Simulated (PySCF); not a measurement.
Some computed properties have been withheld. Give your best values.

Compound: C₄H₆N₂.
Z-matrix (Å and degrees, PBE0-D3(BJ)/def2-SVP geometry), rows numbered from 1:
```
C 
C   1  1.4867
N   2  1.3132  1  126.01
C   3  1.3673  2  106.17  1   180.00
C   4  1.3726  3  110.45  2    -0.01
N   2  1.3646  1  123.31  3  -180.00
H   1  1.0966  2  108.16  3    -0.05
H   1  1.1021  2  111.98  3  -119.42
H   1  1.1021  2  111.99  3   119.34
H   4  1.0894  3  121.85  2  -179.98
H   5  1.0870  4  132.64  3   179.99
H   6  1.0110  2  126.14  1    -0.01
```

```csv
property,level,value
point group,PBE0-D3(BJ)/def2-SVP,?
"rotational constants A, B, C",PBE0-D3(BJ)/def2-SVP,?
dipole moment,CAM-B3LYP/def2-SVPD,?
HOMO energy,CAM-B3LYP/def2-SVPD,?
LUMO energy,CAM-B3LYP/def2-SVPD,?
lowest singlet excitation,TDDFT CAM-B3LYP/def2-SVPD,"5.94 eV (209 nm, f = 0.006)"
strongest line among the 6 lowest singlet transitions,TDDFT CAM-B3LYP/def2-SVPD,"S2 at 6.48 eV (191 nm, f = 0.213)"
static isotropic polarisability,CAM-B3LYP/def2-SVPD,59.7 au
electronic spatial extent ⟨r²⟩ about the centre of nuclear charge,CAM-B3LYP/def2-SVPD,?
```

Gas-phase values; electronic properties from PySCF, density fitting. Isolated species at its PBE0-D3(BJ)/def2-SVP geometry, gas phase.

**Question.** The point group?

**Answer.** Cs.

**Question.** The rotational constants A, B, C?

**Answer.** 8.939, 3.622, 2.620 GHz.

**Question.** Give the HOMO energy.

**Answer.** -7.68 eV.

**Question.** What is the dipole moment?

**Answer.** 3.69 D.

**Question.** Give the LUMO energy.

**Answer.** 1.16 eV.

**Question.** What is the electronic spatial extent ⟨r²⟩ about the centre of nuclear charge?

**Answer.** 496 bohr².

The largest Löwdin shares of the HOMO are 0.29 on C5, 0.23 on C4, 0.18 on C2 and 0.09 on N3. With B = h/(8π²I), that is 505.379 GHz u Å² over I, the principal moments of inertia are 56.5, 139.5 and 192.9 u Å² (most abundant isotopes). In wavenumbers S1 is 47900 cm⁻¹ (1 eV = 8065.54 cm⁻¹). The polarisability is 8.84 Å³ as a volume (1 au = 0.148185 Å³), or 1.36 au for each of the 44 electrons. The rotational constants make it an asymmetric top with κ = (2B − A − C)/(A − C) = -0.68, nearer the prolate limit (−1). In atomic units the dipole is 1.45 e·bohr (1 au = 2.5417 D).

Wall-clock times with 12 atoms in the input: PBE0-D3(BJ)/def2-SVP geometry optimisation, 24 s; TDDFT CAM-B3LYP/def2-SVPD, 30 s. They ran on one thread (processor not recorded). This isn't a like-for-like benchmark.
